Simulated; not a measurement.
# C₂O₂: geometry and frequencies at several levels

The task here is to estimate one member of a computed series from the others.

Computed with an electronic-structure code (the levels named in each step, unless a step's input says otherwise).

## The system as given

Bond lengths: C1–O2 1.127 Å, C3–O4 1.128 Å.

Coordinates:

```xyz
4

C    -1.7917    0.7386   -1.0435
O    -0.9531    0.6898   -0.2917
C     0.7254   -0.9376    0.7515
O     1.7535   -0.5404    0.5109
```

The first run:

input.yaml

```yaml
crystal:
  periodic: [false, false, false]
  atoms:
    - { symbol: C, position_ang: [-1.79172, 0.73863, -1.04349] }
    - { symbol: O, position_ang: [-0.95308, 0.68979, -0.2917] }
    - { symbol: C, position_ang: [0.72543, -0.93756, 0.75154] }
    - { symbol: O, position_ang: [1.75354, -0.54045, 0.51086] }
basis:
  gaussian: { orbitals: def2-SVP }
hamiltonian:
  xc: pbe
  dispersion: d4
relax:
  f_tol: 0.03
  max_steps: 200
```

Launch:

```bash
$ dft run input.yaml --threads 2 --pin off --max-ram 5120MiB --backend cpu --events-out ev --progress --plain --runs-dir out
```

Steps of the session up to this table: A rough first relaxation, PBE-D4/def2-SVP; Relaxation, PBE0-D4/def2-TZVPP; Frequencies, PBE0-D4/def2-TZVPP; Relaxation, PBE-D4/def2-TZVPP; Frequencies, PBE-D4/def2-TZVPP; Relaxation, r2SCAN-D4/def2-TZVPP; Frequencies, r2SCAN-D4/def2-TZVPP; Relaxation, B3LYP-D4/def2-TZVPP; Frequencies, B3LYP-D4/def2-TZVPP; Relaxation, B2PLYP/def2-TZVPP; Frequencies, B2PLYP/def2-TZVPP.

One of the session's tables, all rows but one given; the rest of the session is left out.

| level | C1–O2 (Å) | C3–O4 (Å) | dipole (D) | highest frequency (cm⁻¹) |
| --- | --- | --- | --- | --- |
| PBE0-D4/def2-TZVPP | 1.1236 | 1.1233 | 0.23 | 2240 |
| PBE-D4/def2-TZVPP | 1.1367 | 1.1364 | 0.39 | 2130 |
| r2SCAN-D4/def2-TZVPP | 1.1277 | 1.1273 | 0.32 | 2194 |
| B3LYP-D4/def2-TZVPP | 1.1250 | 1.1248 | 0.18 | 2215 |
| B2PLYP/def2-TZVPP | ? | ? | ? | ? |

Q: Estimate the row for B2PLYP/def2-TZVPP from the others.

As computed: C1–O2 (Å): 1.1302; C3–O4 (Å): 1.1301; dipole (D): 0.26; highest frequency (cm⁻¹): 2162. In the column «C1–O2 (Å)» it lies between r2SCAN-D4/def2-TZVPP (1.1277) and PBE-D4/def2-TZVPP (1.1367).

Limits of these values: Warnings in the runs' records: rigid motions above zero.

Time and hardware: 11 timed runs behind this (inputs of 4 atoms) took 6.1 s to 2.9 min of wall time each (median 31 s), on 2 threads of AMD EPYC 9R45 (Zen 5) or Arm Neoverse N1. Of these: PBE-D4/def2-TZVPP relaxation, 13 s; B3LYP-D4/def2-TZVPP relaxation, 22 s; PBE0-D4/def2-TZVPP vibrational analysis, 31 s; B3LYP-D4/def2-TZVPP vibrational analysis, 31 s; r2SCAN-D4/def2-TZVPP vibrational analysis, 37 s; B2PLYP/def2-TZVPP relaxation, 2.9 min. Each time covers all that its run computed. The hosts were shared, and the program was a development build.
